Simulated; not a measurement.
A nudged elastic band was laid between two geometries of C2H6Si + H2 (11 atoms, charge 0, multiplicity 1).

All numbers below come from UKS PBE0-D4/def2-SVP.

```yaml
movable_images: 5
climbing_image: yes
spring: 5.0 eV/Å²
optimiser: quadratic models (default)
start_path: through a guess of the saddle point
force_threshold: 0.05 eV/Å
iteration_limit: 60
end_points: relaxed
```

First end point:

```xyz
11
Properties=species:S:1:pos:R:3
Si 0.106 0.374 -1.009
C 1.262 0.693 0.490
C -0.743 -1.250 -0.442
H -1.312 1.589 -0.492
H -1.336 1.276 0.235
H 2.139 0.045 0.301
H 1.644 1.725 0.520
H 0.873 0.417 1.483
H -0.932 -1.362 0.638
H -0.031 -2.048 -0.726
H -1.670 -1.458 -0.999
```

Last end point:

```xyz
11
Properties=species:S:1:pos:R:3
Si -0.421 0.548 -0.234
C 1.251 0.777 0.596
C -0.870 -1.272 -0.388
H -0.395 1.175 -1.595
H -1.474 1.255 0.565
H 2.047 0.267 0.031
H 1.514 1.845 0.663
H 1.243 0.366 1.618
H -0.926 -1.748 0.604
H -0.120 -1.816 -0.983
H -1.848 -1.396 -0.878
```

Task: What changes between the two ends?

Result: Bonds broken: H4–H5. Bonds formed: Si1–H4, Si1–H5. C2H6Si + H2 becomes C2H8Si.

Task: Give the energies along the band, and the barrier.

Result: The forces met the threshold. The highest image is number 2 of 0 to 6, 0.203 eV above the first end and 2.833 eV above the last; the last end lies 2.630 eV below the first. Neighbouring images differ by up to 1.3 eV, so the band resolves the path poorly. A vibrational analysis at the climbing image gives one clearly imaginary mode, 940i cm⁻¹: a first-order saddle point. The orbitals stay closed-shell, which can raise the energy where a bond breaks towards radicals; this wasn't checked here.

```json
{"image": "0", "path coordinate (Å)": "0.00", "energy (eV)": "0.000", "H4–H5 (Å)": "0.79", "Si1–H4 (Å)": "1.94", "Si1–H5 (Å)": "2.11"}
{"image": "1", "path coordinate (Å)": "0.51", "energy (eV)": "0.010", "H4–H5 (Å)": "0.80", "Si1–H4 (Å)": "1.87", "Si1–H5 (Å)": "2.03"}
{"image": "2", "path coordinate (Å)": "1.02", "energy (eV)": "0.203", "H4–H5 (Å)": "1.05", "Si1–H4 (Å)": "1.56", "Si1–H5 (Å)": "1.72"}
{"image": "3", "path coordinate (Å)": "1.45", "energy (eV)": "-0.655", "H4–H5 (Å)": "1.50", "Si1–H4 (Å)": "1.48", "Si1–H5 (Å)": "1.54"}
{"image": "4", "path coordinate (Å)": "1.88", "energy (eV)": "-1.952", "H4–H5 (Å)": "1.96", "Si1–H4 (Å)": "1.48", "Si1–H5 (Å)": "1.48"}
{"image": "5", "path coordinate (Å)": "2.31", "energy (eV)": "-2.512", "H4–H5 (Å)": "2.31", "Si1–H4 (Å)": "1.50", "Si1–H5 (Å)": "1.49"}
{"image": "6", "path coordinate (Å)": "2.74", "energy (eV)": "-2.630", "H4–H5 (Å)": "2.42", "Si1–H4 (Å)": "1.50", "Si1–H5 (Å)": "1.50"}
```

Task: What is the geometry of the highest image?

Result: 
```xyz
11
Properties=species:S:1:pos:R:3:forces:R:3
Si 0.017 0.349 -0.765 -0.01 0.00 -0.01
C 1.312 0.759 0.568 -0.01 0.00 0.02
C -0.845 -1.314 -0.427 0.00 0.00 0.01
H -1.042 1.489 -0.840 0.00 -0.01 0.01
H -1.187 1.166 0.147 0.00 0.01 -0.01
H 2.291 0.370 0.245 0.01 0.00 -0.01
H 1.421 1.850 0.670 0.00 0.00 0.00
H 1.087 0.333 1.557 0.00 0.00 0.00
H -0.921 -1.572 0.640 0.00 0.00 0.00
H -0.278 -2.113 -0.929 0.00 -0.01 -0.01
H -1.854 -1.317 -0.866 0.00 0.00 0.00
```

The run took 2.7 min on 2 threads of Arm Neoverse V1 (shared host), peak memory 0.23 GiB.
